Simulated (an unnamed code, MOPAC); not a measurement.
Bonds to the group Y in adamantane-like cage (HSi)3(YSi)O6. All species are isolated molecules in the gas phase. Each species was relaxed from one start; no search for lower structures was made at this level. Strings in code marks are SMILES.

Quantity: electronic energy of homolysis of the Si–C bond to the group Y (relaxed doublet parts, no counterpoise, zero-point or spin–orbit term), in kJ/mol. HF references are unrestricted for open shells and restricted for singlets. The restricted reference of adamantane-like cage (HSi)3(vinylSi)O6 is unstable towards unrestricted orbitals. Semi-empirical values (MOPAC) are differences of heats of formation. In def2-SVP and cc-pVDZ the basis set superposition error makes bonds too strong.

Level 1: frozen-core MP2/def2-SVP // B3LYP-D3(BJ)/def2-SVP (unnamed code)
Level 2: HF/def2-SVP // B3LYP-D3(BJ)/def2-SVP (unnamed code)
Level 3: AM1 // B3LYP-D3(BJ)/def2-SVP (MOPAC)
Level 4: PM6 // B3LYP-D3(BJ)/def2-SVP (MOPAC)

```tsv
species	level 1	level 2	level 3	level 4
isopropyl: adamantane-like cage (HSi)3(isopropylSi)O6	414.9	298.2	180.0	283.6
ethyl: adamantane-like cage (HSi)3(ethylSi)O6	424.3	316.4	213.8	318.2
cyclopentyl: adamantane-like cage (HSi)3(cyclopentylSi)O6	413.1	295.2	180.7	287.3
vinyl: adamantane-like cage (HSi)3(vinylSi)O6	491.1	356.2	291.9	388.5
2,2,2-trifluoroethyl: adamantane-like cage (HSi)3(2,2,2-trifluoroethylSi)O6	432.6	321.1	200.4	337.1
methyl: adamantane-like cage (HSi)3(methylSi)O6	436.4	335.4	254.7	361.5
but-3-enyl: adamantane-like cage (HSi)3(but-3-enylSi)O6	432.7	318.1	215.6	320.0
n-butyl: adamantane-like cage (HSi)3(n-butylSi)O6	427.5	314.8	211.0	315.1
```
